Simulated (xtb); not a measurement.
**C4H8O (SMILES C/C=C/OC): GFN-FF**

Aim: the energy change on altering one bond length of C4H8O at GFN-FF, from 2 runs. 

The results are computed with xtb 6.7.1.

11 further runs of the same task are left out: 11 set aside as unsound or not needed.

### Step 1. The structure to begin with

The species is C4H8O (13 atoms), meant as a singlet with charge 0. SMILES: `C/C=C/OC`. The shape is that of a GFN2-xTB optimisation. This is one conformer, not always the lowest.

Bond lengths: C1–C2 1.499 Å, C2–C3 1.325 Å, C3–O4 1.366 Å, O4–C5 1.405 Å, C1–H6 1.086 Å, C1–H7 1.089 Å, C1–H8 1.090 Å, C2–H9 1.079 Å, C3–H10 1.085 Å, C5–H11 1.089 Å, C5–H12 1.096 Å, C5–H13 1.096 Å. Some angles: C1–C2–C3 123.0°, C2–C3–O4 122.3°, C3–O4–C5 115.4°, C1–C2–H9 118.0°, C3–C2–H9 118.9°, C2–C1–H6 110.5°, C2–C1–H7 111.0°, C2–C1–H8 110.9°, C2–C3–H10 121.7°, O4–C3–H10 116.1°.

### Step 2. Energy and forces at GFN-FF

Contents of .CHRG:

```
0
```

Contents of .UHF:

```
0
```

Contents of coord:

```
$coord
     -1.069811753673      3.494991775712      2.519855300882  c
     -0.901323772402      0.718757331501      1.985516341883  c
      0.063759359445     -0.207737592880     -0.131562732796  c
      0.195964599124     -2.745053963154     -0.591219715350  o
      1.259181208622     -3.424958525533     -2.927204664307  c
     -1.829292683160      3.820043566409      4.398167479715  h
      0.784746567773      4.381764656954      2.406396144360  h
     -2.296073933204      4.433146310282      1.156587977316  h
     -1.609026206074     -0.572946063725      3.394496140404  h
      0.797162068412      1.014423880960     -1.606758534724  h
      1.236598981433     -5.480583706640     -3.000299270807  h
      3.212893459827     -2.758187559720     -3.093784022192  h
      0.155222103877     -2.673660110166     -4.510190444383  h
$end
```

Launch:

```sh
$ xtb coord --grad --gff > xtb.out
```

Log:

```text
* xtb version 6.7.1
   ID    Z sym.   atoms
    1    6 c      1-3, 5
    2    8 o      4
    3    1 h      6-13

           -------------------------------------------------
          |                Calculation Setup                |
           -------------------------------------------------

          program call               : xtb coord --grad --gff
          coordinate file            : coord
          omp threads                :                     1

          charge from .CHRG file: 0

          ==================== Thresholds ====================
          CN  :   150.00000
          rep :   500.00000
          disp:  2500.00000
          HB1 :   250.00000
          HB2 :   450.00000

          Pauling EN used:
          Z : 1  EN :  2.20
          Z : 6  EN :  2.55
          Z : 8  EN :  3.44
          electric field strengths (au): 0.000

           -------------------------------------------------
          |           Force Field Initialization            |
           -------------------------------------------------

          distances ...
          ----------------------------------------
          generating topology and atomic info file ...
          pair mat ...
          computing topology distances matrix with Floyd-Warshall algo ...
          making topology EEQ charges ...
          #fragments for EEQ constrain: 1
          ----------------------------------------
          generating topology and atomic info file ...
          pair mat ...
          computing topology distances matrix with Floyd-Warshall algo ...
          making topology EEQ charges ...
          #fragments for EEQ constrain: 1
          rings ...
          # BATM   58
          # H in HB   2

  atom   neighbors  erfCN metchar sp-hybrid imet pi  qest     coordinates
    1  c       4    3.49   0.00         3    0    0  -0.053   -1.069812    3.494992    2.519855
    2  c       3    2.79   0.00         2    0    1  -0.031   -0.901324    0.718757    1.985516
    3  c       3    2.82   0.00         2    0    1   0.064    0.063759   -0.207738   -0.131563
    4  o       2    1.92   0.00         3    0    1  -0.349    0.195965   -2.745054   -0.591220
    5  c       4    3.50   0.00         3    0    0   0.041    1.259181   -3.424959   -2.927205
    6  h       1    0.97   0.00         0    0    0   0.040   -1.829293    3.820044    4.398167
    7  h       1    0.97   0.00         0    0    0   0.040    0.784747    4.381765    2.406396
    8  h       1    0.97   0.00         0    0    0   0.040   -2.296074    4.433146    1.156588
    9  h       1    0.97   0.00         0    0    0   0.045   -1.609026   -0.572946    3.394496
   10  h       1    0.97   0.00         0    0    0   0.043    0.797162    1.014424   -1.606759
   11  h       1    0.97   0.00         0    0    0   0.040    1.236599   -5.480584   -3.000299
   12  h       1    0.97   0.00         0    0    0   0.040    3.212893   -2.758188   -3.093784
   13  h       1    0.97   0.00         0    0    0   0.040    0.155222   -2.673660   -4.510190

          #atoms :   13
          #bonds :   12
          #angl  :   19
          #tors  :   17
          #nmol  :   1
          #optfrag :   1
           -------------------------------------------------
          |                   G F N - F F                   |
          |          A general generic force-field          |
          |                  Version 1.0.3                  |
           -------------------------------------------------
          Number of HB bonds (bound hydrogen)     30
          Number of HB bonds (unbound hydrogen)   6
          Number of XB bonds                      0

 E+G (total)                   0 d,  0 h,  0 min,  0.000 sec
 distance/D3 list               ...        0 min,  0.000 sec (  0.591%)
 non bonded repulsion           ...        0 min,  0.000 sec ( 47.587%)
 dCN                            ...        0 min,  0.000 sec (  3.089%)
 EEQ energy and q               ...        0 min,  0.000 sec (  6.760%)
 D3                             ...        0 min,  0.000 sec (  9.156%)
 EEQ gradient                   ...        0 min,  0.000 sec (  1.758%)
 bonds                          ...        0 min,  0.000 sec (  5.615%)
 bend and torsion               ...        0 min,  0.000 sec (  8.627%)
 bonded ATM                     ...        0 min,  0.000 sec (  4.665%)
 HB/XB (incl list setup)        ...        0 min,  0.000 sec (  8.655%)

         :::::::::::::::::::::::::::::::::::::::::::::::::::::
         ::                     SUMMARY                     ::
         :::::::::::::::::::::::::::::::::::::::::::::::::::::
         :: total energy              -1.988905293946 Eh    ::
         :: gradient norm              0.031438335926 Eh/a0 ::
         ::.................................................::
         :: bond energy               -2.048276892157 Eh    ::
         :: angle energy               0.004663640728 Eh    ::
         :: torsion energy             0.000560335216 Eh    ::
         :: repulsion energy           0.105375866922 Eh    ::
         :: electrostat energy        -0.047640934024 Eh    ::
         :: dispersion energy         -0.004787739131 Eh    ::
         :: HB energy                  0.000000000000 Eh    ::
         :: XB energy                  0.000000000000 Eh    ::
         :: bonded atm energy          0.001200428501 Eh    ::
         :: external energy            0.000000000000 Eh    ::
         :: add. restraining           0.000000000000 Eh    ::
         :: total charge              -0.000000000000 e     ::
         :::::::::::::::::::::::::::::::::::::::::::::::::::::

           -------------------------------------------------
          |                Property Printout                |
           -------------------------------------------------

molecular dipole:
                 x           y           z       tot (Debye)
 q only:        0.089       0.580      -0.159       1.545

           -------------------------------------------------
          | TOTAL ENERGY               -1.988905293946 Eh   |
          | GRADIENT NORM               0.031438335926 Eh/α |
           -------------------------------------------------
########################################################################
[WARNING] Runtime exception occurred
-1- gfnff_setup: Could not read topology file.
########################################################################

------------------------------------------------------------------------
------------------------------------------------------------------------
 total:
 * wall-time:     0 d,  0 h,  0 min,  0.002 sec
 *  cpu-time:     0 d,  0 h,  0 min,  0.002 sec
 * ratio c/w:     0.999 speedup
 SCF:
 * wall-time:     0 d,  0 h,  0 min,  0.000 sec
 *  cpu-time:     0 d,  0 h,  0 min,  0.000 sec
 * ratio c/w:     0.997 speedup
```

Standard error:

```text
normal termination of xtb
```

Run time: 0.017 s. Hardware: 1 thread of Intel Xeon 6975P-C (Granite Rapids), shared host.

### Step 3. The distorted shape

Contents of mol.xyz:

```xyz
13
start
C     -0.71334100     1.77907500     1.34245700
C     -0.62418100     0.30995500     1.05969700
C     -0.11348100    -0.18032500    -0.06061300
O     -0.04352100    -1.52301500    -0.30385300
C      0.51910900    -1.88280500    -1.54000300
H     -1.11524100     1.95108500     2.33641700
H      0.41527000     2.31873000     1.27341000
H     -1.36225100     2.27552500     0.62104700
H     -0.99868100    -0.37358500     1.80529700
H      0.27461900     0.46641500    -0.84125300
H      0.50715900    -2.97059500    -1.57868300
H      1.55296900    -1.52996500    -1.62815300
H     -0.06508100    -1.48523500    -2.37768300
```

Launch:

```sh
$ xtb mol.xyz --gfnff --grad -P 1 > xtb.out 2> xtb.err
```

Log:

```text
* xtb version 6.7.1
   ID    Z sym.   atoms
    1    6 C      1-3, 5
    2    8 O      4
    3    1 H      6-13

           -------------------------------------------------
          |                Calculation Setup                |
           -------------------------------------------------

          program call               : xtb mol.xyz --gfnff --grad -P 1
          coordinate file            : mol.xyz
          omp threads                :                     1

          ==================== Thresholds ====================
          CN  :   150.00000
          rep :   500.00000
          disp:  2500.00000
          HB1 :   250.00000
          HB2 :   450.00000

          Pauling EN used:
          Z : 1  EN :  2.20
          Z : 6  EN :  2.55
          Z : 8  EN :  3.44
          electric field strengths (au): 0.000

           -------------------------------------------------
          |           Force Field Initialization            |
           -------------------------------------------------

          distances ...
          ----------------------------------------
          generating topology and atomic info file ...
          pair mat ...
          computing topology distances matrix with Floyd-Warshall algo ...
          making topology EEQ charges ...
          #fragments for EEQ constrain: 1
          ----------------------------------------
          generating topology and atomic info file ...
          pair mat ...
          computing topology distances matrix with Floyd-Warshall algo ...
          making topology EEQ charges ...
          #fragments for EEQ constrain: 1
          rings ...
          # BATM   58
          # H in HB   2

  atom   neighbors  erfCN metchar sp-hybrid imet pi  qest     coordinates
    1  C       4    3.43   0.00         3    0    0  -0.053   -1.348019    3.361965    2.536876
    2  C       3    2.79   0.00         2    0    1  -0.031   -1.179531    0.585730    2.002537
    3  C       3    2.82   0.00         2    0    1   0.064   -0.214448   -0.340765   -0.114542
    4  O       2    1.92   0.00         3    0    1  -0.349   -0.082243   -2.878081   -0.574199
    5  C       4    3.50   0.00         3    0    0   0.041    0.980974   -3.557986   -2.910184
    6  H       1    0.97   0.00         0    0    0   0.040   -2.107500    3.687016    4.415188
    7  H       1    0.88   0.05         0    0    0   0.040    0.784747    4.381765    2.406396
    8  H       1    0.97   0.00         0    0    0   0.040   -2.574281    4.300119    1.173609
    9  H       1    0.97   0.00         0    0    0   0.045   -1.887234   -0.705973    3.411517
   10  H       1    0.97   0.00         0    0    0   0.043    0.518955    0.881397   -1.589738
   11  H       1    0.97   0.00         0    0    0   0.040    0.958392   -5.613611   -2.983279
   12  H       1    0.97   0.00         0    0    0   0.040    2.934686   -2.891215   -3.076763
   13  H       1    0.97   0.00         0    0    0   0.040   -0.122985   -2.806687   -4.493170

          #atoms :   13
          #bonds :   12
          #angl  :   19
          #tors  :   17
          #nmol  :   1
          #optfrag :   1
           -------------------------------------------------
          |                   G F N - F F                   |
          |          A general generic force-field          |
          |                  Version 1.0.3                  |
           -------------------------------------------------
          Number of HB bonds (bound hydrogen)     30
          Number of HB bonds (unbound hydrogen)   6
          Number of XB bonds                      0

 E+G (total)                   0 d,  0 h,  0 min,  0.000 sec
 distance/D3 list               ...        0 min,  0.000 sec (  1.019%)
 non bonded repulsion           ...        0 min,  0.000 sec ( 15.691%)
 dCN                            ...        0 min,  0.000 sec (  4.272%)
 EEQ energy and q               ...        0 min,  0.000 sec (  9.963%)
 D3                             ...        0 min,  0.000 sec ( 14.427%)
 EEQ gradient                   ...        0 min,  0.000 sec (  2.652%)
 bonds                          ...        0 min,  0.000 sec ( 10.672%)
 bend and torsion               ...        0 min,  0.000 sec ( 13.457%)
 bonded ATM                     ...        0 min,  0.000 sec (  7.873%)
 HB/XB (incl list setup)        ...        0 min,  0.000 sec ( 14.500%)

         :::::::::::::::::::::::::::::::::::::::::::::::::::::
         ::                     SUMMARY                     ::
         :::::::::::::::::::::::::::::::::::::::::::::::::::::
         :: total energy              -1.975703603947 Eh    ::
         :: gradient norm              0.118440756663 Eh/a0 ::
         ::.................................................::
         :: bond energy               -2.029150250445 Eh    ::
         :: angle energy               0.004649216140 Eh    ::
         :: torsion energy             0.000523814360 Eh    ::
         :: repulsion energy           0.099415488361 Eh    ::
         :: electrostat energy        -0.047551766229 Eh    ::
         :: dispersion energy         -0.004797852154 Eh    ::
         :: HB energy                  0.000000000000 Eh    ::
         :: XB energy                  0.000000000000 Eh    ::
         :: bonded atm energy          0.001207746021 Eh    ::
         :: external energy            0.000000000000 Eh    ::
         :: add. restraining           0.000000000000 Eh    ::
         :: total charge              -0.000000000000 e     ::
         :::::::::::::::::::::::::::::::::::::::::::::::::::::

           -------------------------------------------------
          |                Property Printout                |
           -------------------------------------------------

molecular dipole:
                 x           y           z       tot (Debye)
 q only:        0.089       0.576      -0.161       1.537

           -------------------------------------------------
          | TOTAL ENERGY               -1.975703603947 Eh   |
          | GRADIENT NORM               0.118440756663 Eh/α |
           -------------------------------------------------
########################################################################
[WARNING] Runtime exception occurred
-1- gfnff_setup: Could not read topology file.
########################################################################

------------------------------------------------------------------------
------------------------------------------------------------------------
 total:
 * wall-time:     0 d,  0 h,  0 min,  0.002 sec
 *  cpu-time:     0 d,  0 h,  0 min,  0.002 sec
 * ratio c/w:     0.999 speedup
 SCF:
 * wall-time:     0 d,  0 h,  0 min,  0.000 sec
 *  cpu-time:     0 d,  0 h,  0 min,  0.000 sec
 * ratio c/w:     0.995 speedup
```

Standard error:

```text
normal termination of xtb
```

Wall time 0.017 s (1 thread of Intel Xeon 6975P-C (Granite Rapids), shared host).

### Step 4. Results

At GFN-FF:

| quantity | value |
| --- | --- |
| first shape: steric energy (arbitrary zero) | -1.98891 Eh |
| first shape: dipole moment (from atomic charges) | 1.54 D |
| first shape: dispersion energy | -12.57 kJ/mol |
| first shape: largest force on an atom | 1.006 eV/Å |
| distorted shape: steric energy (arbitrary zero) | -1.97570 Eh |
| distorted shape: dipole moment (from atomic charges) | 1.54 D |
| distorted shape: dispersion energy | -12.60 kJ/mol |
| distorted shape: largest force on an atom | 4.299 eV/Å |
| energy change with the C1–H7 bond stretched from 1.089 to 1.253 Å | 0.359 eV |

With the C1–H7 bond stretched from 1.089 to 1.253 Å the energy rises by 0.36 eV (8.3 kcal/mol). The first shape isn't relaxed at this level, so the change isn't measured from a minimum. The largest force (first shape) is 1.01 eV/Å: the shape isn't a stationary point for this species at this level.
